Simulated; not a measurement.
in.yaml

```yaml
crystal:
  periodic: [false, false, false]
  atoms:
    - {symbol: Li, position_ang: [-0.231966, 0.000000, 0.000000]}
    - {symbol: H, position_ang: [0.798696, 0.000000, -1.392859]}
    - {symbol: H, position_ang: [0.798696, 0.000000, 1.392859]}
basis:
  gaussian: {orbitals: cc-pVTZ-DK}
total_charge: -1
magnetization: {spin_polarized: false}
hamiltonian: {pseudopotentials: {relativity: none}}
correlation: {method: ccsdt, electrons: outside_noble_gas}
accuracy: high
output: {forces: true}
```

```sh
$ dft run in.yaml --threads 1 --pin off --events-out ev --progress --plain --max-ram 2393MiB
```

Roughly how long does this take on 1 thread of Intel Xeon, shared host, and how much host memory?

25 s wall and 0.36 GiB.

```
832 factors; integrals over basis functions are off by at most 2.2e-9 eV
mean field evaluation 1: about -231.8924 eV, gradient 5.1e0 eV
mean field evaluation 2: about -231.8937 eV, gradient 5.0e0 eV
mean field evaluation 4: about -232.1057 eV, gradient 3.3e-1 eV
mean field evaluation 8: about -232.1072 eV, gradient 2.3e-3 eV
mean field evaluation 16: about -232.0850 eV, gradient 1.2e0 eV
mean field -232.10716157 eV, -8.5297808597 hartree, gradient 2.5e-8 eV, S^2 0.000000; 0 other end points of the search recorded, 0 dependent functions left out
1 core orbitals not correlated: weight in the atoms' cores, before any rotation towards them, 1.000 or more for the frozen orbitals, at most 0.000 for the correlated occupied ones
reference -232.10716157 eV, -8.5297808597 hartree; 2, 2 occupied and 55, 55 virtual orbitals, 832 factors
second order -1.53292776 eV of doubles, -0.00000000 eV of singles
cycle   1  -1.84064406 eV  change   -3.1e-1 eV  update   5.5e-2
cycle   2  -2.01310676 eV  change   -1.7e-1 eV  update   2.4e-2
cycle   3  -2.02376288 eV  change   -1.1e-2 eV  update   9.2e-3
cycle   4  -2.02857694 eV  change   -4.8e-3 eV  update   5.1e-3
cycle   5  -2.02895968 eV  change   -3.8e-4 eV  update   1.4e-3
cycle   6  -2.02848470 eV  change    4.7e-4 eV  update   6.0e-4
cycle   7  -2.02839515 eV  change    9.0e-5 eV  update   2.7e-4
cycle   8  -2.02852157 eV  change   -1.3e-4 eV  update   9.8e-5
cycle   9  -2.02852845 eV  change   -6.9e-6 eV  update   3.5e-5
cycle  10  -2.02851169 eV  change    1.7e-5 eV  update   1.5e-5
cycle  11  -2.02851463 eV  change   -2.9e-6 eV  update   5.1e-6
cycle  12  -2.02851501 eV  change   -3.8e-7 eV  update   2.1e-6
cycle  13  -2.02851615 eV  change   -1.1e-6 eV  update   6.9e-7
cycle  14  -2.02851627 eV  change   -1.2e-7 eV  update   2.7e-7
cycle  15  -2.02851616 eV  change    1.1e-7 eV  update   1.1e-7
cycle  16  -2.02851608 eV  change    7.2e-8 eV  update   4.1e-8
cycle  17  -2.02851606 eV  change    2.1e-8 eV  update   2.4e-8
cycle  18  -2.02851606 eV  change    1.3e-9 eV  update   1.7e-8
cycle  19  -2.02851607 eV  change   -4.7e-9 eV  update   1.6e-8
cycle  20  -2.02851607 eV  change   5.6e-10 eV  update   6.9e-9
cycle  21  -2.02851607 eV  change   -1.4e-9 eV  update   3.6e-9
cycle  22  -2.02851607 eV  change  -6.8e-10 eV  update   1.3e-9
cycle  23  -2.02851607 eV  change  -9.7e-11 eV  update  6.5e-10
cycle  24  -2.02851607 eV  change  -1.1e-10 eV  update  2.8e-10
the calculation of the forces begins
WARN: the results are in doubt because the basis set is contracted for relativity, which is off
Total energy: -234.13567764 eV, -8.6043274503 hartree
Atom 0 at    -0.231966     0.000000     0.000000 Å, force     0.976436    -0.000000     0.000000 eV/Å
Atom 1 at     0.798696     0.000000    -1.392859 Å, force    -0.488218    -0.000000    -0.547725 eV/Å
Atom 2 at     0.798696     0.000000     1.392859 Å, force    -0.488218     0.000000     0.547725 eV/Å
Dipole moment:    -0.931912    -0.000000     0.000000 e Å
In doubt: the basis set is contracted for relativity, which is off
```

Forces (eV/Å):
```
Li   0.976  0.000  0.000
H   -0.488  0.000 -0.548
H   -0.488  0.000  0.548
```
